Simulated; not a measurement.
Born–Oppenheimer molecular dynamics of CH₅B (7 atoms, charge 0, multiplicity 1). It starts from a relaxed structure.

Theory: RKS PBE0/def2-SVPD.

| Property | Result |
| --- | --- |
| ensemble | NVT, Nosé–Hoover chain |
| time step | 0.25 fs |
| steps asked | 150 |
| set temperature | 500 K |
| thermostat | time constant 20 fs, chain length 3 |
| seed | 60999 |

First frame:

```xyz
7
Properties=species:S:1:pos:R:3
B 0.000 -0.016 0.023
C -0.011 -0.071 1.574
H -0.965 -0.374 2.029
H 0.826 -0.616 2.032
H 0.132 0.994 1.858
H 1.037 -0.093 -0.594
H -1.018 0.177 -0.600
```

**Question.** What does the run give?

**Answer.** All steps were run.

```yaml
steps_done: 150
time_covered: 37.5 fs
mean_temperature_over_the_second_half: 375 K
spread_of_the_potential_energy_over_the_second_half: 5.9 meV per atom
mean_potential_energy_of_the_second_half_above_the_start: 36.5 meV per atom
```

The conserved energy stayed within 0.12 meV per atom of its start (net change 0.097 meV per atom), so the integration is sound. The mean temperature of the second half is 25 % below the set value. A run of 0.037 ps of so small a system gives no equilibrium averages.

**Question.** What happens to the structure?

**Answer.** The same pairs are bonded in the first frame and the last. Pairs count as bonded within 1.25 times the sum of covalent radii (0.12 Å more for H–H). Another seed would give other details.

**Question.** How do temperature and energy run in time?

**Answer.** 
| time (fs) | T (K) | potential energy less start (eV) | conserved less start (meV/atom) |
| --- | --- | --- | --- |
| 0 | 500 | 0.000 | 0.00 |
| 1.75 | 341 | 0.103 | 0.05 |
| 3.5 | 174 | 0.212 | 0.08 |
| 5.25 | 200 | 0.196 | 0.03 |
| 7 | 158 | 0.227 | 0.05 |
| 8.75 | 130 | 0.248 | 0.08 |
| 10.5 | 317 | 0.134 | 0.04 |
| 12.25 | 445 | 0.065 | 0.02 |
| 14 | 363 | 0.135 | 0.05 |
| 15.75 | 254 | 0.218 | 0.07 |
| 17.5 | 259 | 0.226 | 0.04 |
| 19.25 | 205 | 0.274 | 0.07 |
| 21 | 211 | 0.282 | 0.08 |
| 22.75 | 339 | 0.216 | 0.05 |
| 24.5 | 422 | 0.185 | 0.06 |
| 26.25 | 449 | 0.193 | 0.06 |
| 28 | 406 | 0.242 | 0.08 |
| 29.75 | 392 | 0.269 | 0.08 |
| 31.5 | 413 | 0.271 | 0.08 |
| 33.25 | 451 | 0.262 | 0.07 |
| 35 | 410 | 0.301 | 0.09 |
| 36.75 | 392 | 0.323 | 0.11 |

Time of the run: 3.4 min on 1 thread of Arm Neoverse V1, on a shared host, peak memory 0.13 GiB.
